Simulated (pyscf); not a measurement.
Single points on ωB97X-D3(BJ)/def2-SVP structures (PySCF, gas phase). Correlated levels are frozen-core, on RHF or UHF. ΔMP2 is the change of the MP2 total energy from the triple- to the quadruple-zeta basis.

SMILES: [O]=[HfH][Cl]
```xyz
4

O      1.4356     1.6845    -0.6840
Hf     0.6358     0.1738    -0.3513
Cl    -0.2593     0.0817     1.8401
H     -0.6663    -0.0178    -1.6805
```

What is the homolytic dissociation enthalpy (298 K, CCSD(T)/def2-TZVPP + ΔMP2(QZVPP)) of the H–Hf bond of `[O]=[HfH][Cl]`, to [O=Hf–Cl]• + H•?

H–Hf to [O=Hf–Cl]• + H•: 293.3 kJ/mol. The radicals are drawn with the spin at the cut bond; how far it spreads was not checked. The CCSD(T) − MP2 part came from the unnamed code, without density fitting, on the same reference. The frozen core leaves the outer d or s,p core shells of the metals and heavy elements correlated in the MP2 and CC values, and def2-TZVPP describes them poorly, which can shift differences by a few kcal/mol. Open-shell species with a d-block atom are single-reference here; other states, and whether the spin sits on metal or ligand, were not checked. Elements past Kr carry the def2 core potentials, without spin-orbit coupling.
